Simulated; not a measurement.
Input (RI-MP2/cc-pVQZ):
A basis named .json is the Basis Set Exchange file of that set.

Input:
```yaml
crystal:
  periodic: [false, false, false]
  atoms:
    - {symbol: C, position_ang: [0.00439699, 0.00529408, 0.50425813]}
    - {symbol: F, position_ang: [-0.01696785, 1.10243765, -0.30214647]}
    - {symbol: F, position_ang: [0.01189880, -1.10854091, -0.27918568]}
    - {symbol: H, position_ang: [-0.90251824, -0.00024261, 1.11129806]}
    - {symbol: H, position_ang: [0.92175780, 0.02340746, 1.09514257]}
basis:
  gaussian:
    orbitals: cc-pVQZ
    fitting: {mean_field: def2-universal-jkfit, correlation: cc-pVQZ-RIFIT.json}
magnetization: {spin_polarized: false}
correlation: {method: mp2, electrons: outside_noble_gas}
```

Output:

```
Functional definition: HF
integrals: 0.16 GiB planned
265 factors; integrals over basis functions are off by at most 3.9e0 eV
mean field: 0.40 GiB planned
mean field evaluation 1: about -6475.1328 eV, gradient 2.9e1 eV
mean field evaluation 2: about -6476.2838 eV, gradient 1.8e1 eV
mean field evaluation 4: about -6476.6855 eV, gradient 4.7e-1 eV
mean field evaluation 8: about -6476.6863 eV, gradient 7.9e-7 eV
mean field -6476.68625999 eV, -238.0138299989 hartree, gradient 7.9e-7 eV, S^2 0.000000; 0 other end points of the search recorded, 0 dependent functions left out
3 core orbitals not correlated
506 factors; their error is unknown
reference -6476.68625999 eV, -238.0138299989 hartree; 10, 10 occupied and 212, 212 virtual orbitals, 506 factors
second order -19.92881195 eV of doubles, -0.00000000 eV of singles
Total energy: -6496.61507193 eV, -238.7462003298 hartree
```
